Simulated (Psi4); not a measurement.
**SiHClO (SMILES O[Si]Cl): HF/cc-pCVTZ (density fitting, sweep point 4)**

We compute the response to a field of SiHClO. 

The results are computed with Psi4 1.11.

4 further runs of the same task are left out: 4 set aside as unsound or not needed.

### 1 The molecule

The species is SiHClO (4 atoms), meant as a singlet with charge 0. As SMILES, `O[Si]Cl`. Geometry: relaxed at PBE0-D4/def2-TZVP.

Bond lengths: O1–Si2 1.637 Å, Si2–Cl3 2.110 Å, O1–H4 0.963 Å. Angles: O1–Si2–Cl3 101.3°, Si2–O1–H4 120.4°.

### 2 The response to a field at HF/cc-pCVTZ (density fitting, sweep point 4)

The input, run.py:

```python
import psi4

psi4.set_memory(1600000000)
psi4.set_num_threads(1)
psi4.set_output_file('run.log', False)

m = psi4.geometry("""
0 1
O     -1.72305228     0.85075470    -0.58335845
Si    -0.82051908    -1.49231672     1.22265280
Cl     3.14129174    -1.32469801     0.79633059
H     -0.49284057     1.85268749    -1.47398638
units au
symmetry c1
""")

options = {'reference': 'rhf', 'puream': True, 'scf_type': 'df'}
psi4.set_options(options)

E = psi4.properties('scf/cc-pCVTZ', properties=['dipole_polarizabilities'])
print(f'scf/cc-pCVTZ energy: {E:.10f} Eh')
```

The run is started by

```bash
$ python run.py
```

run.log:

```text
h
    h
    h

    -----------------------------------------------------------------------

    Memory:     1.5 GiB
    Threads:    1
                ecpint, einsums, f̶o̶r̶t̶e̶, gauxc, gcp, g̶d̶m̶a̶, geometric, g̶p̶u̶_̶d̶f̶c̶c̶,
                i̶n̶t̶e̶g̶r̶a̶t̶o̶r̶x̶x̶, i̶p̶i̶, libefp, m̶d̶i̶, m̶p̶2̶d̶, m̶r̶c̶c̶, ooo,
                o̶p̶e̶n̶f̶e̶r̶m̶i̶o̶n̶p̶s̶i̶4̶, pcmsolver, p̶s̶i̶4̶f̶o̶c̶k̶c̶i̶, p̶s̶i̶x̶a̶s̶,
                p̶y̶e̶i̶n̶s̶u̶m̶s̶, r̶e̶s̶p̶, s̶i̶m̶i̶n̶t̶, s̶n̶s̶m̶p̶2̶,
                v̶2̶r̶d̶m̶_̶c̶a̶s̶s̶c̶f̶

   => Loading Basis Set <=

    Name: CC-PCVTZ
    Role: ORBITAL
    Keyword: BASIS

         ---------------------------------------------------------
                                   SCF
                              RHF Reference
                        1 Threads,   1525 MiB Core
         ---------------------------------------------------------

  ==> Geometry <==

    Molecular point group: c1
    Full point group: C1

    Geometry (in Bohr), charge = 0, multiplicity = 1:

       Center              X                  Y                   Z               Mass
    ------------   -----------------  -----------------  -----------------  -----------------
         O           -2.458963285376     1.758822444233    -1.224227679409    15.994914619570
         SI          -1.556430085376    -0.584248975767     0.581783570591    27.976926534650
         CL           2.405380734624    -0.416630265767     0.155461360591    34.968852682000
         H           -1.228751575376     2.760755234233    -2.114855609409     1.007825032230

  Running in c1 symmetry.

  Rotational constants: A =      0.72466  B =      0.15170  C =      0.12544 [cm^-1]
  Rotational constants: A =  21724.85914  B =   4547.83275  C =   3760.59775 [MHz]
  Nuclear repulsion =  131.427828356113906

  Charge       = 0
  Multiplicity = 1
  Electrons    = 40
  Nalpha       = 20
  Nbeta        = 20

  ==> Algorithm <==

  SCF Algorithm Type is DF.
  DIIS enabled.
  MOM disabled.
  Fractional occupation disabled.
  Guess Type is SAD.
  Energy threshold   = 1.00e-06
  Density threshold  = 1.00e-06
  Integral threshold = 1.00e-12

  ==> Primary Basis <==

  Basis Set: CC-PCVTZ
    Blend: CC-PCVTZ
    Number of shells: 59
    Number of basis functions: 175
    Number of Cartesian functions: 202
    Spherical Harmonics?: true
    Max angular momentum: 3

   => Loading Basis Set <=

    Name: (CC-PCVTZ AUX)
    Role: JKFIT
    Keyword: DF_BASIS_SCF

  ==> Integral Setup <==

  DFHelper Memory: AOs need 0.080 GiB; user supplied 1.118 GiB.
  SCF_SUBTYPE=INCORE selected. In-core MEM_DF algorithm will be used.
  Using in-core AOs.

  ==> MemDFJK: Density-Fitted J/K Matrices <==

    J tasked:                   Yes
    K tasked:                   Yes
    wK tasked:                   No
    Memory [MiB]:              1144
    Algorithm:                 Core
    Schwarz Cutoff:           1E-12
    Mask sparsity (%):       9.8351
    Fitting Condition:        1E-10

   => Auxiliary Basis Set <=

  Basis Set: (CC-PCVTZ AUX)
    Blend: DEF2-UNIVERSAL-JKFIT
    Number of shells: 107
    Number of basis functions: 351
    Number of Cartesian functions: 423
    Spherical Harmonics?: true
    Max angular momentum: 4

  Minimum eigenvalue in the overlap matrix is 1.9327128900E-03.
  Reciprocal condition number of the overlap matrix is 3.7486046455E-04.
    Using symmetric orthogonalization.

  ==> Pre-Iterations <==

  SCF Guess: Superposition of Atomic Densities via on-the-fly atomic UHF (no occupation information).

   -------------------------
    Irrep   Nso     Nmo
   -------------------------
     A        175     175
   -------------------------
    Total     175     175
   -------------------------

  ==> Iterations <==

                           Total Energy        Delta E     RMS |[F,P]|

   @DF-RHF iter SAD:  -823.23750488913265   -8.23238e+02   0.00000e+00
   @DF-RHF iter   1:  -823.93568616098980   -6.98181e-01   2.81714e-03 ADIIS/DIIS
   @DF-RHF iter   2:  -823.98572424877534   -5.00381e-02   1.82352e-03 ADIIS/DIIS
   @DF-RHF iter   3:  -824.01754923098315   -3.18250e-02   2.10475e-04 ADIIS/DIIS
   @DF-RHF iter   4:  -824.01825256505856   -7.03334e-04   6.02418e-05 DIIS
   @DF-RHF iter   5:  -824.01834245639407   -8.98913e-05   1.36859e-05 DIIS
   @DF-RHF iter   6:  -824.01834968939897   -7.23300e-06   5.24001e-06 DIIS
   @DF-RHF iter   7:  -824.01835092254191   -1.23314e-06   1.38010e-06 DIIS
   @DF-RHF iter   8:  -824.01835103001076   -1.07469e-07   3.87619e-07 DIIS
  Energy and wave function converged.

  ==> Post-Iterations <==

    Orbital Energies [Eh]
    ---------------------

    Doubly Occupied:

       1A   -104.826103     2A    -68.847447     3A    -20.587427
       4A    -10.552742     5A     -8.018847     6A     -8.018170
       7A     -8.018046     8A     -6.187349     9A     -4.289324
      10A     -4.288750    11A     -4.288125    12A     -1.371621
      13A     -1.090215    14A     -0.765075    15A     -0.634738
      16A     -0.556467    17A     -0.550573    18A     -0.471996
      19A     -0.468765    20A     -0.371115

    Virtual:

      21A      0.044180    22A      0.126314    23A      0.148517
      24A      0.187903    25A      0.260794    26A      0.337537
      27A      0.338857    28A      0.368921    29A      0.382383
      30A      0.385675    31A      0.416833    32A      0.427835
      33A      0.512070    34A      0.512658    35A      0.551051
      36A      0.610128    37A      0.640278    38A      0.653512
      39A      0.680047    40A      0.716197    41A      0.773287
      42A      0.785163    43A      0.816891    44A      0.847449
      45A      0.895459    46A      0.944904    47A      1.015937
      48A      1.061126    49A      1.122970    50A      1.137201
      51A      1.144770    52A      1.206886    53A      1.246107
      54A      1.252403    55A      1.293050    56A      1.325166
      57A      1.340843    58A      1.402153    59A      1.445627
      60A      1.498193    61A      1.568177    62A      1.655147
      63A      1.774820    64A      2.023062    65A      2.129595
      66A      2.141191    67A      2.149923    68A      2.163518
      69A      2.182638    70A      2.209353    71A      2.272739
      72A      2.283531    73A      2.336420    74A      2.408135
      75A      2.415097    76A      2.447898    77A      2.454414
      78A      2.475892    79A      2.524758    80A      2.542126
      81A      2.563393    82A      2.606579    83A      2.694217
      84A      2.764318    85A      2.837336    86A      2.998353
      87A      3.405422    88A      3.493519    89A      3.522562
      90A      3.612695    91A      3.803564    92A      4.033675
      93A      4.035594    94A      4.131604    95A      4.259878
      96A      4.435602    97A      4.614392    98A      4.807434
      99A      5.182995   100A      5.572223   101A      5.575860
     102A      5.619235   103A      5.816491   104A      5.867341
     105A      6.230320   106A      6.312939   107A      6.314801
     108A      6.415086   109A      6.776543   110A      6.890730
     111A      7.017346   112A      7.020136   113A      7.095965
     114A      7.131582   115A      7.392686   116A      7.611163
     117A      8.274708   118A      9.553052   119A     10.243591
     120A     10.274521   121A     10.278589   122A     10.356691
     123A     10.364225   124A     10.418532   125A     10.555709
     126A     10.706200   127A     12.628368   128A     12.646906
     129A     12.949945   130A     18.020308   131A     23.108473
     132A     23.108753   133A     23.112325   134A     23.113378
     135A     23.116230   136A     23.125182   137A     23.127055
     138A     26.086000   139A     26.389397   140A     26.867359
     141A     28.094568   142A     28.121948   143A     28.141788
     144A     28.189302   145A     28.350068   146A     28.675760
     147A     37.088067   148A     37.088218   149A     37.089419
     150A     37.089568   151A     37.090222   152A     37.091790
     153A     37.097312   154A     40.116951   155A     40.428641
     156A     40.546778   157A     43.991275   158A     44.038358
     159A     44.043890   160A     44.145871   161A     44.277824
     162A     46.629414   163A     46.631945   164A     46.672477
     165A     46.682108   166A     46.714751   167A     54.964509
     168A     54.984452   169A     55.308264   170A     56.990518
     171A    103.218896   172A    138.571732   173A    138.817221
     174A    139.183624   175A    149.289034

    Final Occupation by Irrep:
              A
    DOCC [    20 ]
    NA   [    20 ]
    NB   [    20 ]

  @DF-RHF Final Energy:  -824.01835103001076

   => Energetics <=

    Nuclear Repulsion Energy =            131.4278283561139062
    One-Electron Energy =               -1402.4865694703612462
    Two-Electron Energy =                 447.0403900842366056
    Total Energy =                       -824.0183510300107628

Computation Completed

Properties will be evaluated at   0.000000,   0.000000,   0.000000 [a0]

Properties computed using the SCF density matrix

 Multipole Moments:

 ------------------------------------------------------------------------------------
     Multipole            Electronic (a.u.)      Nuclear  (a.u.)        Total (a.u.)
 ------------------------------------------------------------------------------------

 L = 1.  Multiply by 2.5417464519 to convert [e a0] to [Debye]
 Dipole X            :          1.6925374           -1.7990066           -0.1064692
 Dipole Y            :         -1.2737670            1.5691346            0.2953676
 Dipole Z            :          0.8930103           -1.1208639           -0.2278536
 Magnitude           :                                                    0.3879368

 ------------------------------------------------------------------------------------

         ---------------------------------------------------------
                       CPSCF Linear Response Solver
         ---------------------------------------------------------

   ==> Requested Responses <==

    Dipole polarizabilities

   ==> Coupled-Perturbed RHF Solver <==

    Maxiter             =         100
    Convergence         =   1.000E-06
    Number of equations =           3
   -----------------------------------------------------
     Iter   Residual RMS      Max RMS  Remain  Time [s]
   -----------------------------------------------------
    Guess      2.180e+00    2.244e+00       3         0
        1      8.593e-01    9.413e-01       3         0
        2      3.026e-01    3.436e-01       3         0
        3      1.014e-01    1.114e-01       3         1
        4      4.578e-02    5.178e-02       3         1
        5      1.558e-02    1.661e-02       3         1
        6      4.330e-03    4.722e-03       3         1
        7      1.216e-03    1.472e-03       3         2
        8      3.228e-04    3.951e-04       3         2
        9      1.133e-04    1.318e-04       3         2
       10      2.475e-05    2.935e-05       3         2
       11      9.399e-06    1.025e-05       3         2
       12      2.686e-06    2.863e-06       3         3
       13      5.678e-07    5.807e-07       0         3
   -----------------------------------------------------

    Solver has converged.

   ==> Response Properties <==

    => Dipole polarizabilities <=

              X          Y          Z
    ----- ---------- ---------- ----------
      X     50.53877   -0.37693   -0.92415
      Y     -0.37693   35.40698   -1.15307
      Z     -0.92415   -1.15307   34.91773

	total time  =          6 seconds =       0.10 minutes
```

On the terminal:

```text
scf/cc-pCVTZ energy: -824.0183510300 Eh
```

Wall time 7.5 s (1 thread of Intel Xeon Platinum 8488C (Sapphire Rapids), shared host); peak memory 0.35 GiB.

### 3 What came out

Level: HF/cc-pCVTZ (density fitting, sweep point 4).

```
                  quantity          value
              total energy  -824.01835 Eh
             dipole moment         0.99 D
               HOMO energy      -10.10 eV
               LUMO energy        1.20 eV
             HOMO–LUMO gap       11.30 eV
mean static polarisability     40.3 bohr³
```
